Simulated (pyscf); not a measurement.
`[OH][SiH3]` + `[OH][Ga]([F])[F]` → `[OH][SiH2][O][Ga]([F])[F]` + `[H][H]` (multi-bond step; singlet surface; H–O, Ga–O, H–Si broken, Ga–O, H–H, O–Si formed). Single points on ωB97X-D3(BJ)/def2-SVP structures (PySCF, gas phase). Energies in kcal/mol from the separated reactants.

| level | barrier | reaction energy |
|---|---|---|
| ωB97X-D3(BJ)/def2-TZVP | … | -34.4 |
| PBE/def2-TZVP | 4.6 | -26.5 |
| B3LYP-D3(BJ)/def2-TZVP | 6.5 | -29.8 |
| PBE0-D3(BJ)/def2-TZVP | 2.4 | -29.6 |
| M06-2X/def2-TZVP | 0.6 | -36.5 |
| ωB97M-D3(BJ)/def2-TZVP | … | … |

Problem. What belongs in the gaps?

Solution. 
- ωB97X-D3(BJ)/def2-TZVP, barrier: 2.0
- ωB97M-D3(BJ)/def2-TZVP, barrier: 5.4
- ωB97M-D3(BJ)/def2-TZVP, reaction energy: -30.4

The functionals in the table span 5.9 kcal/mol in this barrier, from M06-2X to B3LYP-D3(BJ). On the reactant side the descent ends in an adduct with a Ga–O contact, 25.2 kcal/mol under the separated species and 27.2 kcal/mol under the saddle at ωB97X-D3(BJ)/def2-TZVP. On the product side the descent ends in a loose adduct of H₂ with the ring-closed product, 1.1 kcal/mol under the separated species and 37.5 kcal/mol under the saddle at ωB97X-D3(BJ)/def2-TZVP. What is counted as formed (Ga–O) is already present as a longer contact in the reactant adduct; forming that adduct is a step of its own. What is counted as broken (Ga–O) persists as a longer contact in the product, also once H₂ has left. At the saddle there is also a short H–Si contact that neither side keeps. HO–SiH₂–O–Ga(F)–F is closed to a four-membered ring by a dative Ga–O contact; Ga and Si are close only because they face each other across that ring. This is the saddle that the search found; another between the same sides may lie lower. Elements up to Kr have no core potential and no relativistic terms here.
